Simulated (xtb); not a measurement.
# C4H10N (SMILES [CH2]NC(C)C): GFN2-xTB

What is the vertical doublet–quartet gap of C4H10N at GFN2-xTB? 

Program for the calculation: xtb 6.7.1.

11 further runs of the same task are left out: 11 set aside as unsound or not needed.

## 1. The structure to begin with

C4H10N: 15 atoms, total charge 0, spin state doublet. As SMILES, `[CH2]NC(C)C`. The shape is that of a GFN2-xTB optimisation. This is one conformer, not always the lowest.

Bond lengths: C1–N2 1.388 Å, N2–C3 1.447 Å, C3–C4 1.534 Å, C3–C5 1.527 Å, C1–H6 1.074 Å, C1–H7 1.075 Å, N2–H8 1.013 Å, C3–H9 1.096 Å, C4–H10 1.088 Å, C4–H11 1.087 Å, C4–H12 1.089 Å, C5–H13 1.086 Å, C5–H14 1.087 Å, C5–H15 1.088 Å. Some angles: C1–N2–C3 119.2°, N2–C3–C4 112.1°, N2–C3–C5 109.0°, C4–C3–C5 110.9°, C1–N2–H8 113.4°, C3–N2–H8 112.9°, N2–C1–H6 116.0°, N2–C1–H7 116.0°, N2–C3–H9 106.6°, C4–C3–H9 108.7°.

## 2. Energy and forces at GFN2-xTB

The input, xcontrol:

```
$chrg 0
$spin 1
$end
```

The input, input.xyz:

```xyz
15

C     -1.27636    -0.26323     1.76003
N     -1.06537    -0.17395     0.39065
C      0.18734     0.36117    -0.09648
C      1.34889    -0.62265     0.09449
C      0.02786     0.73671    -1.56782
H     -2.17490    -0.76417     2.06690
H     -0.92950     0.56859     2.34573
H     -1.36672    -0.99643    -0.11740
H      0.39137     1.26502     0.48920
H      1.41696    -0.91193     1.14079
H      2.28791    -0.16594    -0.20677
H      1.18912    -1.51763    -0.50441
H      0.93413     1.20826    -1.93761
H     -0.80223     1.42747    -1.69160
H     -0.16849    -0.15130    -2.16570
```

Run with:

```console
$ xtb --input xcontrol --grad --gfn2 -- input.xyz > run.log
```

Log:

```text
* xtb version 6.7.1
   ID    Z sym.   atoms
    1    6 C      1, 3-5
    2    7 N      2
    3    1 H      6-15

           -------------------------------------------------
          |                Calculation Setup                |
           -------------------------------------------------

          program call               : xtb --input xcontrol --grad --gfn2 -- input.xyz
          coordinate file            : input.xyz
          omp threads                :                     1

           -------------------------------------------------
          |                 G F N 2 - x T B                 |
           -------------------------------------------------

      * Hamiltonian:
        H0-scaling (s, p, d)           1.850000    2.230000    2.230000
        zeta-weighting                 0.500000
      * Dispersion:
        s8                             2.700000
        a1                             0.520000
        a2                             5.000000
        s9                             5.000000
      * Repulsion:
        kExp                           1.500000    1.000000
        rExp                           1.000000
      * Coulomb:
        alpha                          2.000000
        third order                    shell-resolved
        anisotropic                    true
        a3                             3.000000
        a5                             4.000000
        cn-shift                       1.200000
        cn-exp                         4.000000
        max-rad                        5.000000

          ...................................................
          :                      SETUP                      :
          :.................................................:
          :  # basis functions                  30          :
          :  # atomic orbitals                  30          :
          :  # shells                           20          :
          :  # electrons                        31          :
          :  max. iterations                   250          :
          :  Hamiltonian                  GFN2-xTB          :
          :  restarted?                      false          :
          :  GBSA solvation                  false          :
          :  PC potential                    false          :
          :  electronic temp.          300.0000000     K    :
          :  accuracy                    1.0000000          :
          :  -> integral cutoff          0.2500000E+02      :
          :  -> integral neglect         0.1000000E-07      :
          :  -> SCF convergence          0.1000000E-05 Eh   :
          :  -> wf. convergence          0.1000000E-03 e    :
          :  Broyden damping             0.4000000          :
          :  net charge                          0          :
          :  unpaired electrons                  1          :
          ...................................................

 iter      E             dE          RMSdq      gap      omega  full diag
   1    -16.6846855 -0.166847E+02  0.264E+00    8.39       0.0  T
   2    -16.7343149 -0.496294E-01  0.179E+00    7.61       1.0  T
   3    -16.7400090 -0.569406E-02  0.994E-01    8.05       1.0  T
   4    -16.7402353 -0.226293E-03  0.267E-01    8.00       1.0  T
   5    -16.7403226 -0.873350E-04  0.597E-02    8.01       1.0  T
   6    -16.7403270 -0.433464E-05  0.314E-02    8.01       1.0  T
   7    -16.7403280 -0.107707E-05  0.454E-03    8.01       5.7  T
   8    -16.7403281 -0.918769E-07  0.122E-03    8.01      21.1  T
   9    -16.7403281 -0.184508E-08  0.346E-04    8.01      74.6  T
  10    -16.7403281 -0.625764E-09  0.103E-04    8.01     249.8  T

   *** convergence criteria satisfied after 10 iterations ***

         #    Occupation            Energy/Eh            Energy/eV
      -------------------------------------------------------------
         1        2.0000           -0.6416683             -17.4607
       ...           ...                  ...                  ...
        10        2.0000           -0.4698147             -12.7843
        11        2.0000           -0.4584973             -12.4763
        12        2.0000           -0.4503504             -12.2547
        13        2.0000           -0.4373215             -11.9001
        14        2.0000           -0.4319856             -11.7549
        15        2.0000           -0.4093495             -11.1390
        16        1.0000           -0.2525321              -6.8717 (HOMO)
        17                          0.0418739               1.1394 (LUMO)
        18                          0.0904190               2.4604
        19                          0.1127498               3.0681
        20                          0.1224332               3.3316
        21                          0.1553015               4.2260
       ...                                ...                  ...
        30                          0.3689648              10.0400
      -------------------------------------------------------------
                  HL-Gap            0.2944061 Eh            8.0112 eV
             Fermi-level           -0.2181350 Eh           -5.9358 eV

 SCC (total)                   0 d,  0 h,  0 min,  0.005 sec
 SCC setup                      ...        0 min,  0.000 sec (  1.553%)
 Dispersion                     ...        0 min,  0.000 sec (  1.215%)
 classical contributions        ...        0 min,  0.000 sec (  0.385%)
 integral evaluation            ...        0 min,  0.001 sec ( 14.124%)
 iterations                     ...        0 min,  0.002 sec ( 46.273%)
 molecular gradient             ...        0 min,  0.002 sec ( 34.588%)
 printout                       ...        0 min,  0.000 sec (  1.718%)

         :::::::::::::::::::::::::::::::::::::::::::::::::::::
         ::                     SUMMARY                     ::
         :::::::::::::::::::::::::::::::::::::::::::::::::::::
         :: total energy             -16.508412369828 Eh    ::
         :: gradient norm              0.000362837547 Eh/a0 ::
         :: HOMO-LUMO gap              8.011197223329 eV    ::
         ::.................................................::
         :: SCC energy               -16.740312387452 Eh    ::
         :: -> isotropic ES            0.009262253400 Eh    ::
         :: -> anisotropic ES          0.005370049384 Eh    ::
         :: -> anisotropic XC          0.011638207205 Eh    ::
         :: -> dispersion             -0.007806154264 Eh    ::
         :: repulsion energy           0.231900017624 Eh    ::
         :: add. restraining           0.000000000000 Eh    ::
         :: total charge              -0.000000000000 e     ::
         :::::::::::::::::::::::::::::::::::::::::::::::::::::

           -------------------------------------------------
          |                Property Printout                |
           -------------------------------------------------

    * Orbital Energies and Occupations

         #    Occupation            Energy/Eh            Energy/eV
      -------------------------------------------------------------
         1        2.0000           -0.6416683             -17.4607
       ...           ...                  ...                  ...
         4        2.0000           -0.5723999             -15.5758
         5        2.0000           -0.5613024             -15.2738
         6        2.0000           -0.5198166             -14.1449
         7        2.0000           -0.5079560             -13.8222
         8        2.0000           -0.4979366             -13.5495
         9        2.0000           -0.4824768             -13.1289
        10        2.0000           -0.4698147             -12.7843
        11        2.0000           -0.4584973             -12.4763
        12        2.0000           -0.4503504             -12.2547
        13        2.0000           -0.4373215             -11.9001
        14        2.0000           -0.4319856             -11.7549
        15        2.0000           -0.4093495             -11.1390
        16        1.0000           -0.2525321              -6.8717 (HOMO)
        17                          0.0418739               1.1394 (LUMO)
        18                          0.0904190               2.4604
        19                          0.1127498               3.0681
        20                          0.1224332               3.3316
        21                          0.1553015               4.2260
        22                          0.1769542               4.8152
        23                          0.1929820               5.2513
        24                          0.2011034               5.4723
        25                          0.2249241               6.1205
        26                          0.2472697               6.7286
        27                          0.2534514               6.8968
       ...                                ...                  ...
        30                          0.3689648              10.0400
      -------------------------------------------------------------
                  HL-Gap            0.2944061 Eh            8.0112 eV
             Fermi-level           -0.2181350 Eh           -5.9358 eV

     #   Z          covCN         q      C6AA      α(0)
     1   6 C        2.771    -0.113    30.851     9.097
     2   7 N        2.683    -0.164    24.551     7.359
     3   6 C        3.789     0.049    19.759     6.331
     4   6 C        3.753    -0.114    22.744     6.801
     5   6 C        3.757    -0.115    22.760     6.802
     6   1 H        0.926     0.010     2.896     2.661
     7   1 H        0.926     0.012     2.861     2.645
     8   1 H        0.860     0.148     1.413     1.862
     9   1 H        0.924     0.043     2.412     2.429
    10   1 H        0.925     0.045     2.387     2.416
    11   1 H        0.925     0.039     2.468     2.457
    12   1 H        0.925     0.035     2.515     2.480
    13   1 H        0.925     0.043     2.414     2.430
    14   1 H        0.925     0.046     2.375     2.410
    15   1 H        0.925     0.039     2.468     2.457

 Mol. C6AA /au·bohr⁶  :       1594.614342
 Mol. C8AA /au·bohr⁸  :      33112.431492
 Mol. α(0) /au        :         60.635461

Wiberg/Mayer (AO) data.
largest (>0.10) Wiberg bond orders for each atom

 ---------------------------------------------------------------------------
     #   Z sym  total        # sym  WBO       # sym  WBO       # sym  WBO
 ---------------------------------------------------------------------------
     1   6 C    3.355 --     2 N    1.342     6 H    0.983     7 H    0.982
     2   7 N    3.342 --     1 C    1.342     3 C    1.000     8 H    0.949
     3   6 C    3.981 --     5 C    1.004     2 N    1.000     4 C    0.990
                             9 H    0.963
     4   6 C    3.996 --     3 C    0.990    12 H    0.987    11 H    0.985
                            10 H    0.985
     5   6 C    3.996 --     3 C    1.004    14 H    0.986    13 H    0.986
                            15 H    0.986
     6   1 H    1.000 --     1 C    0.983
     7   1 H    1.000 --     1 C    0.982
     8   1 H    0.978 --     2 N    0.949
     9   1 H    0.998 --     3 C    0.963
    10   1 H    0.998 --     4 C    0.985
    11   1 H    0.999 --     4 C    0.985
    12   1 H    0.999 --     4 C    0.987
    13   1 H    0.998 --     5 C    0.986
    14   1 H    0.998 --     5 C    0.986
    15   1 H    0.999 --     5 C    0.986
 ---------------------------------------------------------------------------

Topologies differ in total number of bonds
Writing topology from bond orders to xtbtopo.mol

molecular dipole:
                 x           y           z       tot (Debye)
 q only:        0.272      -0.041      -0.502
   full:        0.259      -0.129      -0.546       1.571
molecular quadrupole (traceless):
                xx          xy          yy          xz          yz          zz
 q only:       -0.077       0.655       1.080       1.646       0.164      -1.003
  q+dip:       -0.110       1.845       1.920       1.472       1.614      -1.810
   full:       -0.020       1.623       1.620       1.394       1.279      -1.600

           -------------------------------------------------
          | TOTAL ENERGY              -16.508412369828 Eh   |
          | GRADIENT NORM               0.000362837547 Eh/α |
          | HOMO-LUMO GAP               8.011197223329 eV   |
           -------------------------------------------------

------------------------------------------------------------------------
------------------------------------------------------------------------
 total:
 * wall-time:     0 d,  0 h,  0 min,  0.013 sec
 *  cpu-time:     0 d,  0 h,  0 min,  0.013 sec
 * ratio c/w:     1.000 speedup
 SCF:
 * wall-time:     0 d,  0 h,  0 min,  0.005 sec
 *  cpu-time:     0 d,  0 h,  0 min,  0.005 sec
 * ratio c/w:     1.000 speedup
```

Standard error:

```text
normal termination of xtb
```

It took 0.034 s on 1 thread of Intel Xeon Platinum 8488C (Sapphire Rapids), shared host.

(Continued in part 2 of 2.)
